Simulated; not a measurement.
Structure relaxation of VW

The calculation used an electronic-structure code, DFT PBE, scalar-relativistic, plane waves, PAW. Cutoff 420 eV, Γ-centred k mesh, Gaussian smearing, no spin polarisation in the final step.

VW was placed on the CoSn structure type (P6/mmm, No. 191), with V in place of Co, W in place of Sn, at a guessed volume.

```yaml
crystal:
  lattice:
    - [4.97313, 0.00000, 0.00000]
    - [-2.48656, 4.30685, 0.00000]
    - [0.00000, 0.00000, 4.01241]
  atoms:
    - { symbol: V, position: [0.50000, 0.00000, 0.00000] }
    - { symbol: V, position: [0.50000, 0.50000, 0.00000] }
    - { symbol: V, position: [0.00000, 0.50000, 0.00000] }
    - { symbol: W, position: [0.00000, 0.00000, 0.00000] }
    - { symbol: W, position: [0.33333, 0.66667, 0.50000] }
    - { symbol: W, position: [0.66667, 0.33333, 0.50000] }
```

Cell and atoms relax at zero pressure; the relaxation can't lower the symmetry of the start. After a coarse first stage the cell is made exact in the group found at 0.06 Å.

Energies over the elements count from the elements' standard structures at the same level, with no empirical corrections.

(1) Describe the relaxed structure.

(2) What are its volume, energy, density and gap?

Answers

(1) It keeps P6/mmm (No. 191). The result has the CoSn (V on Co sites) structure. Conventional cell: a = 5.208 Å, c = 4.290 Å. V has 4 V at 2.60 Å and 6 W at 2.60–2.62 Å; W on Wyckoff site a (1 atom of the primitive cell) is coordinated by 6 V at 2.60 Å; W on Wyckoff site d (2 atoms of the primitive cell) is coordinated by 6 V at 2.62 Å and 3 W at 3.01 Å.

```cif
data_structure
_symmetry_space_group_name_H-M 'P6/mmm'
_symmetry_Int_Tables_number 191
_cell_length_a 5.2078
_cell_length_b 5.2078
_cell_length_c 4.2898
_cell_angle_alpha 90.000
_cell_angle_beta 90.000
_cell_angle_gamma 120.000
_cell_volume 100.76
loop_
_atom_site_label
_atom_site_type_symbol
_atom_site_symmetry_multiplicity
_atom_site_Wyckoff_symbol
_atom_site_fract_x
_atom_site_fract_y
_atom_site_fract_z
_atom_site_occupancy
V1 V 3 f 0.50000 0.00000 0.00000 1
W1 W 1 a 0.00000 0.00000 0.00000 1
W2 W 2 d 0.33333 0.66667 0.50000 1
```

(2) The volume per atom is 16.79 Å³. The density is 11.61 g/cm³ and the energy over the elements is 0.83 eV/atom. The gap on the 12×12×10 mesh is 0 eV (a metal).

The final run used a 12×12×10 mesh on its 6-atom cell and 0.10 eV smearing. For metals, differences of a few meV/atom aren't resolved. Spin–orbit coupling is left out. A structure relaxed within its symmetry needn't be a true minimum.

Cost: 3 runs of about 3.5 core-minutes in all, on Intel Xeon Platinum 8488C (Sapphire Rapids) (shared hosts).